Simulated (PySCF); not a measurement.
Compound: C4H8O2.
SMILES with atom numbers: `[CH3:1][CH2:2][C:3](=[O:4])[O:5][CH3:6]` (hydrogens: H7, H8, H9 on C1; H10, H11 on C2; H12, H13, H14 on C6)

Computed geometry: GFN2-xTB, gas phase.

Entries marked ? are missing. Bonds in one row agree within 0.01 Å.

| coordinate | value |
| --- | --- |
| C1–C2 | ? |
| C2–C3 | ? |
| C3=O4 | 1.201 Å |
| C3–O5 | ? |
| O5–C6 | 1.421 Å |
| C1–H7, C1–H8, C1–H9 | 1.087 Å |
| C2–H10, C2–H11 | 1.092 Å |
| C6–H12, C6–H13, C6–H14 | 1.090 Å |
| C1–C2–C3 | ? |
| C2–C3–O4 | 126.1° |
| C2–C3–O5 | 110.5° |
| O4–C3–O5 | ? |
| C3–O5–C6 | ? |

Task: Fill in the missing values.

Result: 
- C1–C2 = 1.522 Å, drawn single (methyl carbon to sp3 carbon next to a carbonyl); equal to the sum of covalent radii, 1.52 Å.
- C2–C3 = 1.511 Å, drawn single (sp3 carbon next to a carbonyl to ester carbonyl carbon); 0.02 Å above the sum of covalent radii, 1.49 Å.
- C3–O5 = 1.343 Å, drawn single (ends: ester carbonyl carbon; ester single-bonded oxygen); 0.05 Å below the sum of covalent radii, 1.39 Å.
- C1–C2–C3 = 112.0°, at the sp3 carbon next to a carbonyl; the outer atoms are 2.514 Å apart.
- O4–C3–O5 = 123.4°, at the ester carbonyl carbon; the outer atoms are 2.241 Å apart.
- C3–O5–C6 = 116.2°, at the ester single-bonded oxygen; the outer atoms are 2.346 Å apart.

Radii are Cordero's, carbon taken as 0.76, 0.73 or 0.69 Å for four, three, and two or fewer neighbours.

Whether it is a minimum is left open (no frequencies). One conformer, not necessarily the lowest (C1–C2–C3–O4 0°, C2–C3–O5–C6 180°).

The B3LYP/pcJ-1 indirect spin-spin coupling run behind this (14 atoms in its input) needed 26 s of wall time on one thread (processor not recorded).
